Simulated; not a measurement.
Input and output for the cluster C4⁻ (the lowest doublet isomer of a short search).

```yaml
crystal:
  periodic: [false, false, false]
  atoms:
    - {symbol: C, position_ang: [0.161104, -0.602629, -0.242692]}
    - {symbol: C, position_ang: [-0.470239, 1.759213, 0.708424]}
    - {symbol: C, position_ang: [0.470222, -1.759213, -0.708432]}
    - {symbol: C, position_ang: [-0.161098, 0.602629, 0.242700]}
basis:
  gaussian: {orbitals: def2-mTZVP}
total_charge: -1
magnetization: {spin_polarized: true, initial_magnetization: 1}
hamiltonian: {xc: {name: CAM-B3LYP}, dispersion: d3bj}
scf: {omitted_lower_state_checks: [starts]}
output: {forces: true}
```

```sh
$ dft run in.yaml --threads 4 --pin off --events-out ev --progress --plain --max-ram 3916MiB
```

Shortened log:

```
Functional definition: CAM-B3LYP
696 factors; integrals over basis functions are off by at most 9.2e-4 eV
148 factors; integrals over basis functions are off by at most 3.1e-5 eV
mean field evaluation 1: about -4139.5869 eV, gradient 1.5e1 eV
mean field evaluation 2: about -4139.3658 eV, gradient 1.9e1 eV
mean field evaluation 4: about -4140.9405 eV, gradient 9.2e-1 eV
mean field evaluation 8: about -4141.0755 eV, gradient 7.1e-2 eV
mean field evaluation 16: about -4141.0757 eV, gradient 6.1e-4 eV
mean field -4141.07571095 eV, -152.1817254556 hartree, gradient 3.8e-9 eV, S^2 0.771314; 0 other end points of the search recorded, 0 dependent functions left out
reference -4141.07582154 eV, -152.1817295197 hartree; 13, 12 occupied and 63, 64 virtual orbitals, 696 factors
Total energy: -4141.13742990 eV, -152.1839935851 hartree
Atom 0 at     0.161104    -0.602629    -0.242692 Å, force     0.295784    -1.107460    -0.445780 eV/Å
Atom 1 at    -0.470239     1.759213     0.708424 Å, force     0.390257    -1.460252    -0.587926 eV/Å
Atom 2 at     0.470222    -1.759213    -0.708432 Å, force    -0.390209     1.460245     0.587974 eV/Å
Atom 3 at    -0.161098     0.602629     0.242700 Å, force    -0.295832     1.107467     0.445733 eV/Å
Dipole moment:     0.000004    -0.000001     0.000004 e Å
Checks for a lower state left out: starts
```

Hardware: 4 threads of Arm Neoverse V1 on a shared host. Wall time 6 s.

The highest occupied level of an anion often lies above zero with these methods, and sets without diffuse functions describe the outer electron poorly.

The dipole of an ion depends on the origin.
